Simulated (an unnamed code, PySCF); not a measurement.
System: sum formula HS$_{2}$O, net charge 0, doublet state. It need not be the lowest isomer of its formula. SMILES: OS[S]
Structure (B3LYP-D3(BJ)/def2-TZVP (unnamed code) minimum search):
```
S
O 1 1.6627
H 2 0.9712 1 108.36
S 1 1.9230 2 109.60 3 0.00
```
Charge 0, spin multiplicity 2.


Wanted: enthalpy of formation at 298 K (from the atomisation energy, B3LYP-D3(BJ)/def2-TZVP harmonic zero-point and thermal terms from PySCF, and the atoms' enthalpies of formation in the G2/97 table; no spin-orbit terms, and no core term in the frozen-core levels), in eV. Valence correlation only, unless marked. UHF or UKS for open shells. No spin-orbit coupling. Non-relativistic. The coupled-cluster limit lacks core correlation, which all-electron functionals hold. CBS(X,Y): correlation extrapolated as X^-3; Hartree-Fock from the larger set. The bracket is a focal-point correction in the basis named.

```csv
level,program,enthalpy of formation at 298 K (eV)
HF/def2-TZVPD,PySCF,4.94
HF/cc-pV(Q+d)Z,unnamed code,4.88
```

Task: Estimate the value at RI-MP2/CBS(cc-pV(T+d)Z,cc-pV(Q+d)Z)+[CCSD(T)-MP2]/cc-pV(T+d)Z as computed with the unnamed code.

Result: -0.68 eV
